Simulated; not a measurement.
Two isomers of C4H5N: A = `C=C=CN=C`, B = `N#CC1CC1`.

Program: an electronic-structure code. Geometries: PBE0-D4/def2-TZVP. ΔE: electronic, gas phase. CCSD(T)/CBS is the MP2 limit (def2-TZVPP, def2-QZVPP) plus CCSD(T) − MP2 in def2-TZVPP, frozen cores. This one scheme is used for every species. DFT in def2-TZVPP. B3LYP here is the variant with VWN-RPA as its local correlation; programs differ in this. Each species was taken in one conformer, which may not be the lowest.

A:

```xyz
10

C     0.9145   -0.2100    2.2598
C     0.4514   -0.2573    1.0505
C    -0.0112   -0.3369   -0.1728
N    -0.4703    0.7850   -0.8619
C    -0.8966    0.6083   -2.0410
H     0.2609   -0.3297    3.1188
H     1.9693   -0.0383    2.4528
H    -0.0381   -1.3119   -0.6691
H    -0.9187   -0.3732   -2.5326
H    -1.2613    1.4640   -2.6046
```

B:

```xyz
10

N    -1.803   -1.029    1.874
C    -1.158   -0.806    0.946
C    -0.352   -0.520   -0.201
C    -0.007    0.915   -0.513
C     1.049    0.001    0.000
H    -0.521   -1.186   -1.038
H     0.008    1.190   -1.559
H    -0.398    1.669    0.156
H     1.381    0.129    1.022
H     1.802   -0.362   -0.686
```

Which isomer does CCSD(T)/CBS put lower? Give the gap. (An estimate is asked.)

The calculation gave: B, by 139.4 kJ/mol.

Give E(B) − E(A) in kJ/mol with PBE0-D4, B2PLYP, MP2/def2-TZVPP, PBE-D4, r2SCAN-D4, B3LYP-D4, CCSD(T)/def2-TZVPP. (Best estimate.)

Computed: PBE0-D4 -137.9, B2PLYP -134.6, MP2/def2-TZVPP -170.7, PBE-D4 -119.2, r2SCAN-D4 -128.7, B3LYP-D4 -113.8, CCSD(T)/def2-TZVPP -144.3. None reverses the order clearly.

Does the order hold for the free energy at 298.15 K (harmonic terms from PBE0-D4)? (An estimate is asked.)

The calculation gave: Yes: G(B) − G(A) = -128.9 kJ/mol, for one conformer each.

Largest T1 diagnostic: 0.013.

From PBE to PBE0 (25 % exact exchange), in def2-TZVPP and without D4, E(B) − E(A) moves by −18.8 kJ/mol. At CCSD(T), def2-SVP lies −9.9 kJ/mol from the extrapolated value and def2-TZVPP −4.9 kJ/mol.

Wall times of runs on species here (10 atoms): PBE-D4/def2-TZVPP single point (2 runs), 1.4 to 3.1 s each on 2 to 4 threads; B3LYP-D4/def2-TZVPP single point (2 runs), 2.3 to 5.5 s each on 2 to 4 threads; CCSD(T)/def2-SVP single point (2 runs), 2.3 to 6 s each on 2 to 4 threads; PBE0-D4/def2-TZVP relaxation (2 runs), 11 to 33 s each on 2 to 4 threads; CCSD(T)/def2-QZVPP single point, 29 s on one NVIDIA H100 GPU, with 2 threads; PBE0-D4/def2-TZVP vibrational analysis (2 runs), 76 s to 2.7 min each on 2 to 4 threads. They ran on AMD EPYC 7R13 or Arm Neoverse V2. The hosts and some GPUs were shared with other jobs. The program was a development build.
